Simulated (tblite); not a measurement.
Species: C₅H₇N.
SMILES: `Cn1cccc1`

Level: GFN2-xTB in tblite, geometry and Hessian alike; calculated harmonic values, unscaled, isolated species. This tight-binding method is rough: wavenumbers can miss measured ones by several per cent, in bad cases by 10 to 20.

Harmonic wavenumbers (cm⁻¹): 32.0, 206.5, 343.6, 563.4, 584.3, 674.5, 755.9, 771.2, 815.4, 837.4, 841.4, 974.0, 1059.3, 1087.1, 1096.0, 1099.8, 1112.5, 1213.8, 1335.0, 1413.2, 1421.6, 1424.3, 1469.6, 1486.1, 1494.7, 1551.7, 2944.4, 3012.1, 3013.8, 3150.2, 3152.5, 3163.4, 3174.1.

A = 8909, B = 3613, C = 2613 MHz; mass 81.058 u (most abundant isotopes); point group Cs, symmetry number 1.

Q: Zero-point energy?

A: ½Σν̃ = 23637 cm⁻¹ = 67.58 kcal/mol.

Q: Give the ideal-gas entropy at 273.15 K and 1 bar in the rigid-rotor, harmonic-oscillator model (classical rotation).

A: Translation 38.68, rotation 25.49, vibration 10.73: S = 74.9 cal/(mol K).

Q: And Cp and H(273.15 K) − H(0)?

A: Cp = 20.60 cal/(mol K), of which vibrations give 12.65 (their classical limit is 33 R = 65.6); H(273.15 K) − H(0) = 3.65 kcal/mol without the zero-point energy, 1.48 from vibrations.

Q: Which modes carry the vibrational entropy at 273.15 K?

A: 32.0 cm⁻¹: 5.53; 206.5 cm⁻¹: 1.92; 343.6 cm⁻¹: 1.06; 563.4 cm⁻¹: 0.42; 584.3 cm⁻¹: 0.39; 674.5 cm⁻¹: 0.27 cal/(mol K); the other 27 give 1.15 together.

Q: Blend soft modes into free rotors: weight 1/[1 + (100 cm⁻¹/ν̃)⁴] for the oscillator and the rest for a rotor with moment μB/(μ + B), μ = h/(8π²ν), B = 10⁻⁴⁴ kg m². What vibrational entropy results?

A: 9.14 cal/(mol K) in place of 10.73, which changes −T·S at 273.15 K by +0.44 kcal/mol.

Q: How do the functions run with temperature in this model?

A: 
```json
{"T (K)": "150", "S (cal/(mol K))": "65.2", "Cp (cal/(mol K))": "13.2", "H − H(0) (kcal/mol)": "1.60", "G − H(0) (kcal/mol)": "-8.17", "ln q(vib)": "1.53"}
{"T (K)": "250", "S (cal/(mol K))": "73.2", "Cp (cal/(mol K))": "19.0", "H − H(0) (kcal/mol)": "3.19", "G − H(0) (kcal/mol)": "-15.10", "ln q(vib)": "2.46"}
{"T (K)": "298.15", "S (cal/(mol K))": "76.8", "Cp (cal/(mol K))": "22.4", "H − H(0) (kcal/mol)": "4.18", "G − H(0) (kcal/mol)": "-18.71", "ln q(vib)": "2.94"}
{"T (K)": "400", "S (cal/(mol K))": "84.4", "Cp (cal/(mol K))": "29.7", "H − H(0) (kcal/mol)": "6.84", "G − H(0) (kcal/mol)": "-26.92", "ln q(vib)": "4.05"}
{"T (K)": "600", "S (cal/(mol K))": "98.7", "Cp (cal/(mol K))": "41.0", "H − H(0) (kcal/mol)": "13.98", "G − H(0) (kcal/mol)": "-45.25", "ln q(vib)": "6.51"}
{"T (K)": "900", "S (cal/(mol K))": "117.6", "Cp (cal/(mol K))": "51.7", "H − H(0) (kcal/mol)": "28.03", "G − H(0) (kcal/mol)": "-77.78", "ln q(vib)": "10.43"}
```

q(vib) and H(0) count from the zero-point level.

Hindered rotation and anharmonicity are outside this model.

Run time: the GFN2-xTB harmonic vibrations run behind this (13 atoms in its input) needed 0.2 s of wall time on one thread of Arm Neoverse V2, with a peak memory of 0.17 GiB. The host was shared with other jobs.
